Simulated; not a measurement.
The pair A = H2O (SMILES O) (first 3 atoms), B = CH4O (SMILES CO); geometry from B3LYP-D3(BJ)/def2-TZVP.
(charge 0, multiplicity 1):
```xyz
9

O      0.14488    -0.00836    -0.15267
H     -0.32317    -0.70631    -0.62398
H     -0.14575     0.81884    -0.55223
C      0.64971    -0.25063     3.43851
O     -0.51654    -0.06248     2.66025
H      1.15171    -1.20006     3.21446
H      0.34596    -0.26628     4.48564
H      1.37517     0.56155     3.30555
H     -0.26326    -0.04801     1.72473
```

Cores are frozen in the correlated methods. MP2 and its Hartree–Fock in aug-cc-pVQZ, aug-cc-pVTZ are density fitted.

Run with Gaussian orbitals.

The counterpoise-corrected interaction energy is E(AB) − E(A in the pair's basis) − E(B in the pair's basis). Total energies (hartree):

```tsv
level	AB	A in the pair's basis	B in the pair's basis
HF/aug-cc-pVTZ	-191.1572995	-76.0602388	-115.0916845
MP2/aug-cc-pVTZ	-191.8660973	-76.3293618	-115.5290522
HF/aug-cc-pVQZ	-191.1700918	-76.0655387	-115.0991178
MP2/aug-cc-pVQZ	-191.9228039	-76.3520081	-115.5628400
MP2/aug-cc-pVDZ	-191.6910617	-76.2619001	-115.4220203
CCSD(T)/aug-cc-pVDZ	-191.7379170	-76.2749902	-115.4558311
```

Work out the counterpoise-corrected interaction energy at the basis-set limit: extrapolate the MP2 correlation part as X⁻³, take Hartree–Fock from the larger set, and add the CCSD(T) − MP2 difference of aug-cc-pVDZ.


1. Differences (1 hartree = 627.509 kcal/mol): HF/aug-cc-pVTZ -3.374; MP2/aug-cc-pVTZ -4.821; HF/aug-cc-pVQZ -3.411; MP2/aug-cc-pVQZ -4.992; MP2/aug-cc-pVDZ -4.481; CCSD(T)/aug-cc-pVDZ -4.453.
2. Correlation parts, MP2 less HF: -1.448 in aug-cc-pVTZ (X = 3), -1.582 in aug-cc-pVQZ (X = 4).
3. Limit (4³·(-1.582) − 3³·(-1.448))/(4³ − 3³) = -1.679; with HF/aug-cc-pVQZ it gives -5.090.
4. CCSD(T) less MP2 in aug-cc-pVDZ: 0.029.
Result: -5.06 kcal/mol, against -4.82 at MP2/aug-cc-pVTZ. It is an estimate of this method's limit, not of the exact value.
